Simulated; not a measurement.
Molecule: difluoro-bis(prop-2-enyl)silane, C6H10F2Si, net charge 0, singlet state. SMILES: [Si](F)(CC=C)(CC=C)F
Coordinates optimised at B3LYP-D3(BJ)/def2-TZVP:
```
Si
F 1 1.5986
F 1 1.6011 2 106.34
C 1 1.8612 2 109.53 3 -117.67
H 4 1.0942 1 107.83 2 -58.17
H 4 1.0949 5 107.05 1 114.79
C 4 1.4979 5 110.86 6 121.13
C 7 1.3271 4 125.19 5 13.62
H 8 1.0818 7 121.38 4 178.39
H 8 1.0841 9 116.93 7 179.79
H 7 1.0859 8 119.07 9 0.37
C 1 1.8647 2 108.58 3 116.63
H 12 1.0939 1 108.08 2 63.73
H 12 1.0948 13 107.24 1 115.61
C 12 1.4976 13 110.93 14 121.34
C 15 1.3280 12 125.29 13 15.36
H 16 1.0819 15 121.44 12 178.26
H 16 1.0844 17 116.89 15 -179.61
H 15 1.0861 16 118.94 17 0.47
```


Quantity: enthalpy of formation at 298 K (from the atomisation energy, B3LYP-D3(BJ)/def2-TZVP harmonic zero-point and thermal terms from the program, and the atoms' enthalpies of formation in the G2/97 table, which holds older values for B and Si; no spin-orbit terms, and no core term in the frozen-core levels), in kcal/mol. Valence correlation only, unless marked. UHF or UKS for open shells. No spin-orbit coupling. No relativistic terms. The coupled-cluster limit lacks core correlation, which all-electron functionals hold. CBS marks a two-point X^-3 extrapolation of the correlation energy; Hartree-Fock from the larger set. The bracket is a focal-point correction in the basis named.

```json
[
 {"level": "PBE/def2-TZVPD", "program": "unnamed code", "enthalpy of formation at 298 K (kcal/mol)": "-202.4", "minus last row": "-26.3"},
 {"level": "revPBE-D4/def2-TZVPD", "program": "unnamed code + dftd4", "enthalpy of formation at 298 K (kcal/mol)": "-167.0", "minus last row": "9.1"},
 {"level": "B97M-V/def2-TZVPD", "program": "unnamed code", "enthalpy of formation at 298 K (kcal/mol)": "-174.6", "minus last row": "1.5"},
 {"level": "PBE0/STO-3G", "program": "unnamed code", "enthalpy of formation at 298 K (kcal/mol)": "-433.8", "minus last row": "-257.7"},
 {"level": "PBE0-D4/def2-TZVP", "program": "unnamed code + dftd4", "enthalpy of formation at 298 K (kcal/mol)": "-182.5", "minus last row": "-6.4"},
 {"level": "BHLYP-D4/def2-TZVPD", "program": "unnamed code + dftd4", "enthalpy of formation at 298 K (kcal/mol)": "-120.5", "minus last row": "55.6"},
 {"level": "r2SCANh-D4/def2-TZVPD", "program": "unnamed code + dftd4", "enthalpy of formation at 298 K (kcal/mol)": "-167.9", "minus last row": "8.2"},
 {"level": "r2SCANh/def2-TZVPD", "program": "unnamed code", "enthalpy of formation at 298 K (kcal/mol)": "-164.7", "minus last row": "11.4"},
 {"level": "r2SCAN0/def2-TZVPD", "program": "unnamed code", "enthalpy of formation at 298 K (kcal/mol)": "-149.0", "minus last row": "27.1"},
 {"level": "HSE06-D4/def2-TZVPD", "program": "unnamed code + dftd4", "enthalpy of formation at 298 K (kcal/mol)": "-183.7", "minus last row": "-7.6"},
 {"level": "wB97X-V/def2-TZVPD", "program": "unnamed code", "enthalpy of formation at 298 K (kcal/mol)": "-173.1", "minus last row": "3.0"},
 {"level": "B2GP-PLYP/def2-TZVPD", "program": "unnamed code", "enthalpy of formation at 298 K (kcal/mol)": "-148.8", "minus last row": "27.3"},
 {"level": "B2PLYP-D4/def2-TZVPD", "program": "unnamed code + dftd4", "enthalpy of formation at 298 K (kcal/mol)": "-158.4", "minus last row": "17.7"},
 {"level": "PBE-QIDH/def2-TZVPD", "program": "unnamed code", "enthalpy of formation at 298 K (kcal/mol)": "-164.1", "minus last row": "12.0"},
 {"level": "MP2/cc-pV(D+d)Z", "program": "unnamed code", "enthalpy of formation at 298 K (kcal/mol)": "-58.6", "minus last row": "117.5"},
 {"level": "RI-MP2/cc-pV(Q+d)Z", "program": "unnamed code", "enthalpy of formation at 298 K (kcal/mol)": "-195.0", "minus last row": "-18.9"},
 {"level": "SCS-MP2/6-31G", "program": "unnamed code", "enthalpy of formation at 298 K (kcal/mol)": "109.8", "minus last row": "285.9"},
 {"level": "SCS-MP2/aug-cc-pV(D+d)Z", "program": "unnamed code", "enthalpy of formation at 298 K (kcal/mol)": "-67.5", "minus last row": "108.6"},
 {"level": "CCSD/cc-pV(D+d)Z", "program": "unnamed code", "enthalpy of formation at 298 K (kcal/mol)": "-2.1", "minus last row": "174.0"},
 {"level": "CCSD(T)/STO-3G", "program": "unnamed code", "enthalpy of formation at 298 K (kcal/mol)": "-129.3", "minus last row": "46.8"},
 {"level": "RI-MP2/CBS(cc-pV(T+d)Z,cc-pV(Q+d)Z)+[CCSD(T)-MP2]/cc-pV(T+d)Z", "program": "unnamed code", "enthalpy of formation at 298 K (kcal/mol)": "-176.1", "minus last row": "0.0"}
]
```
